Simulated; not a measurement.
1T (CdI2-type) ZrTe2 was calculated with revPBE (plane waves, PAW).

Numerical settings: plane-wave cutoff 520 eV, 18×18×8 k mesh (along the axes of the cell as run), Fermi–Dirac smearing 0.05 eV, scalar-relativistic PAW data made under PBE.

The cell is scaled about its equilibrium volume:

Shape and atoms are relaxed at each volume.

| V (Å³/atom) | P (GPa) | c (Å) | a (Å) |
|---|---|---|---|
| 43.525 | 0.03 | 9.342 | 4.017 |
| 44.432 | 0.02 | 9.533 | 4.018 |
| 45.338 | 0.00 | 9.721 | 4.019 |
| 46.245 | 0.01 | 9.915 | 4.020 |
| 47.152 | -0.01 | 10.107 | 4.020 |

Note: the cell comes from a level without a dispersion term, which matters for the spacing of layers, chains or molecules; the relaxation could not lower the start's symmetry, so the cell can be a saddle point above a distorted one; the cell has widely spaced layers and the level no dispersion term, so their spacing and the moduli can rest on weak binding.

The program is an electronic-structure code.
